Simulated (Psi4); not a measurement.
# UMP2/cc-pVDZ run of CH6BN− (SMILES [BH2-]NC)

What is the energy change on altering one bond length of CH6BN− at UMP2/cc-pVDZ? 

The calculation is run with Psi4 1.11.

2 further runs of the same task are left out: 2 set aside as unsound or not needed.

## 1. The molecule

CH6BN−: 9 atoms, total charge -1, spin state doublet. As SMILES, `[BH2-]NC`. Geometry: relaxed at GFN2-xTB.

Bond lengths: B1–N2 1.579 Å, N2–C3 1.427 Å, B1–H4 1.245 Å, B1–H5 1.244 Å, N2–H6 1.019 Å, C3–H7 1.094 Å, C3–H8 1.126 Å, C3–H9 1.111 Å. Some angles: B1–N2–C3 115.8°, B1–N2–H6 109.3°, C3–N2–H6 109.1°, N2–B1–H4 109.8°, N2–B1–H5 109.2°, N2–C3–H7 108.4°, N2–C3–H8 116.1°, N2–C3–H9 112.1°, H4–B1–H5 112.5°, H7–C3–H8 106.3°.

## 2. A single-point energy at UMP2/cc-pVDZ

Contents of ch6bn.in:

```
memory 1.6 GB

molecule m {
  -1 2
  B
  N 1 r2
  C 2 r3 1 a3
  H 1 r4 2 a4 3 d4
  H 1 r5 4 a5 2 d5
  H 2 r6 3 a6 1 d6
  H 3 r7 2 a7 6 d7
  H 3 r8 7 a8 2 d8
  H 3 r9 7 a9 8 d9

  r2 = 1.578697
  r3 = 1.427467
  a3 = 115.78305
  r4 = 1.245156
  a4 = 109.83976
  d4 = 70.02169
  r5 = 1.24435
  a5 = 112.49696
  d5 = -121.88093
  r6 = 1.019151
  a6 = 109.12791
  d6 = -123.72593
  r7 = 1.094086
  a7 = 108.35
  d7 = -179.95401
  r8 = 1.125777
  a8 = 106.27332
  d8 = -125.42804
  r9 = 1.110559
  a9 = 107.56545
  d9 = -113.19219
  symmetry c1
  no_reorient
  no_com
}

set {
  basis cc-pVDZ
  reference uhf
  puream true
  e_convergence 1e-09
  d_convergence 1e-08
  scf_type pk
  num_frozen_docc 3
  mp2_type conv
  maxiter 200
}

e_tot, wfn = energy("mp2", return_wfn=True)
```

On the command line:

```sh
$ psi4 ch6bn.in ch6bn.out -n 1
```

ch6bn.out:

```text
[...]
  Running in c1 symmetry.
[...]
  Nuclear repulsion =   68.874975425385372
[...]
  Multiplicity = 2
[...]
  Nalpha       = 13
  Nbeta        = 12
[...]
    Number of basis functions: 72
[...]
   @UHF iter   1:  -120.28294846530261   -7.59573e-01   6.40425e-03 ADIIS/DIIS
[...]
   @UHF iter  15:  -120.42515746086679   -1.90425e-12   4.80973e-09 DIIS
[...]
   @S^2 Observed:                7.551938074E-01
[...]
    Orbital Energies [Eh]
    ---------------------
    Alpha Occupied:
       1A    -15.307306     2A    -11.068339     3A     -7.331976
       4A     -0.948102     5A     -0.688243     6A     -0.466803
       7A     -0.416973     8A     -0.381622     9A     -0.336932
      10A     -0.243470    11A     -0.202632    12A     -0.179471
      13A     -0.003538
    Alpha Virtual:
      14A      0.356080    15A      0.407849    16A      0.416606
      17A      0.438284    18A      0.496220    19A      0.496993
      20A      0.504239    21A      0.575441    22A      0.686382
      23A      0.694781    24A      0.792535    25A      0.814459
[...]
  @UHF Final Energy:  -120.42515746086679
   => Energetics <=
    Nuclear Repulsion Energy =             68.8749754253853723
    One-Electron Energy =                -303.5719031890823771
    Two-Electron Energy =                 114.2717703028302196
    Total Energy =                       -120.4251574608667852
  UHF NO Occupations:
  HONO-2 :   11  A 1.9995585
  HONO-1 :   12  A 1.9983049
[...]
 Multipole Moments:
 ------------------------------------------------------------------------------------
     Multipole            Electronic (a.u.)      Nuclear  (a.u.)        Total (a.u.)
 ------------------------------------------------------------------------------------
 L = 1.  Multiply by 2.5417464519 to convert [e a0] to [Debye]
 Dipole X            :          0.3850699           -0.0608909            0.3241790
 Dipole Y            :          0.7064271           -1.4071162           -0.7006890
 Dipole Z            :          0.5329363            1.5456342            2.0785705
 Magnitude           :                                                    2.2173211
[...]
	SCS-MP2 Total Energy (a.u.)        :  -120.84582793401272
	SOS-MP2 Total Energy (a.u.)        :  -120.84640111396303
	SCSN-MP2 Total Energy (a.u.)       :  -120.59322080060210
[...]
	SOS-PI-MP2 Total Energy (a.u.)     :  -120.87880447189352
[...]
	MP2 Total Energy (a.u.)            :  -120.84468157411210
[...]
```

Run time: 3.6 s. Hardware: 1 thread of Intel Xeon 6975P-C (Granite Rapids), shared host; peak memory 0.31 GiB.

## 3. The distorted shape

Contents of calc.py:

```python
import psi4

psi4.set_memory('1600 MB')
psi4.set_num_threads(1)
psi4.set_output_file('psi4.out', False)

mol = psi4.geometry("""
-1 2
B     -0.94712884     1.61049263    -4.75366087
N     -0.53554649     1.17077226    -1.83178523
C      0.84688265    -1.04670796    -1.16223637
H     -2.45271144     0.01125521    -5.59763145
H     -1.68398975     3.81519831    -5.10830577
H      0.33737469     2.71137148    -1.07434521
H     -0.10890303    -2.68364542    -1.98780102
H      2.86318263    -1.13151887    -1.83545130
H      1.00236743    -1.68257435     3.40810217
units au
symmetry c1
no_reorient
no_com
""")

psi4.set_options({
    'basis': 'cc-pVDZ',
    'reference': 'uhf',
    'puream': True,
    'e_convergence': 1e-09,
    'd_convergence': 1e-08,
    'scf_type': 'pk',
    'num_frozen_docc': 3,
    'mp2_type': 'conv',
    'maxiter': 200,
})

e_tot, wfn = psi4.energy('mp2', molecule=mol, return_wfn=True)
print(f'mp2 energy: {e_tot:.10f} Eh')
```

On the command line:

```sh
$ python calc.py
```

psi4.out:

```text
[...]
  Running in c1 symmetry.
[...]
  Nuclear repulsion =   66.147392489593827
[...]
  Multiplicity = 2
[...]
  Nalpha       = 13
  Nbeta        = 12
[...]
    Number of basis functions: 72
[...]
   @UHF iter   1:  -120.12207877344260   -9.93195e-01   6.35978e-03 ADIIS/DIIS
[...]
   @UHF iter  26:  -120.27864384744268   -2.67164e-12   4.57326e-09 DIIS
[...]
   @S^2 Observed:                8.191817939E-01
[...]
    Orbital Energies [Eh]
    ---------------------
    Alpha Occupied:
       1A    -15.412132     2A    -11.059578     3A     -7.490524
       4A     -1.012400     5A     -0.689061     6A     -0.545743
       7A     -0.453305     8A     -0.380822     9A     -0.367706
      10A     -0.319494    11A     -0.257695    12A     -0.158921
      13A     -0.046420
    Alpha Virtual:
      14A      0.212941    15A      0.344507    16A      0.389468
      17A      0.410209    18A      0.418123    19A      0.421258
      20A      0.454239    21A      0.556112    22A      0.613901
      23A      0.621940    24A      0.728928    25A      0.779855
[...]
  @UHF Final Energy:  -120.27864384744268
   => Energetics <=
    Nuclear Repulsion Energy =             66.1473924895938268
    One-Electron Energy =                -296.8818318349493666
    Two-Electron Energy =                 110.4557954979128738
    Total Energy =                       -120.2786438474426802
  UHF NO Occupations:
  HONO-2 :   11  A 1.9933849
  HONO-1 :   12  A 1.9737750
[...]
 Multipole Moments:
 ------------------------------------------------------------------------------------
     Multipole            Electronic (a.u.)      Nuclear  (a.u.)        Total (a.u.)
 ------------------------------------------------------------------------------------
 L = 1.  Multiply by 2.5417464519 to convert [e a0] to [Debye]
 Dipole X            :          3.3488495           -3.4458532           -0.0970037
 Dipole Y            :         -9.8007007           11.0077076            1.2070069
 Dipole Z            :         54.1506685          -55.7596518           -1.6089832
 Magnitude           :                                                    2.0137285
[...]
	SCS-MP2 Total Energy (a.u.)        :  -120.69978267474991
	SOS-MP2 Total Energy (a.u.)        :  -120.66864036999112
	SCSN-MP2 Total Energy (a.u.)       :  -120.44307521656911
[...]
	SOS-PI-MP2 Total Energy (a.u.)     :  -120.73363979041586
[...]
	MP2 Total Energy (a.u.)            :  -120.69706786384276
[...]
```

Standard output:

```text
mp2 energy: -120.6970678638 Eh
```

Run time: 4.2 s. Hardware: 1 thread of Intel Xeon 6975P-C (Granite Rapids), shared host; peak memory 0.31 GiB.

## 4. Summary of results

Level: UMP2/cc-pVDZ, 3 core orbitals frozen.

| quantity | value |
| --- | --- |
| first shape: total energy | -120.84468 Eh |
| first shape: HOMO energy (Hartree–Fock orbitals) (highest over α and β) | -0.10 eV |
| first shape: LUMO energy (Hartree–Fock orbitals) (lowest over α and β) | 9.50 eV |
| first shape: correlation energy (3 core orbitals frozen) | -419.5 mEh |
| first shape: ⟨S²⟩ of the reference determinant | 0.755 |
| distorted shape: total energy | -120.69707 Eh |
| distorted shape: HOMO energy (Hartree–Fock orbitals) (highest over α and β) | 0.10 eV |
| distorted shape: LUMO energy (Hartree–Fock orbitals) (lowest over α and β) | 5.52 eV |
| distorted shape: correlation energy (3 core orbitals frozen) | -418.4 mEh |
| distorted shape: ⟨S²⟩ of the reference determinant | 0.819 |
| energy change with the C3–H9 bond stretched from 1.111 to 2.443 Å | 4.017 eV |

In words: With the C3–H9 bond stretched from 1.111 to 2.443 Å the energy rises by 4.02 eV (388 kJ/mol). The first shape isn't relaxed at this level, so the change isn't measured from a minimum. The HOMO (distorted shape) lies at positive energy, 0.10 eV: the electron is unbound at this level or held by a compact basis; values depend on the basis.
